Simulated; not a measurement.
Reactions of C3HFO (`O=CC#CF`).

Program: an electronic-structure code. Geometries: PBE0-D4/def2-TZVP. ΔE: electronic, gas phase. CCSD(T)/CBS adds triple-zeta CCSD(T) − MP2 to the extrapolated MP2 energy (def2 sets, frozen cores). This one scheme is used for every species. DFT in def2-TZVPP. One conformer a species, not always the lowest.

```
                               reaction  MP2/CBS(def2) (eV)  r2SCAN-D4 (eV)  PBE-D4 (eV)  CCSD/CBS(def2) (eV)
        `O=CC#CF` + H₂ → `C#CF` + `C=O`               -0.23           -0.11        -0.08                -0.37
`O=CC#CF` + ethanol → `CCOC=O` + `C#CF`               -0.62           -0.64        -0.57                -0.63
`O=CC#CF` + `N#CO` → `N#COC=O` + `C#CF`               -0.09           -0.08        -0.04                -0.10
      `O=CC#CF` + H–F → `FC#CF` + `C=O`                1.80            1.66         1.59                 1.61
```

**Question.** Give the CCSD(T)/CBS values in the same order. (Estimate.)

**Answer.** The program gave: -0.30, -0.63, -0.11, 1.66 eV.

Largest T1 diagnostic: 0.017, for `N#COC=O`.

Wall times of runs on species here: PBE0-D4/def2-TZVP vibrational analysis (9 runs), 0.15 to 63 s each. They ran on 2 threads of various AMD EPYC, Arm Neoverse and Intel Xeon processors (where recorded). Some shared hosts; development build.
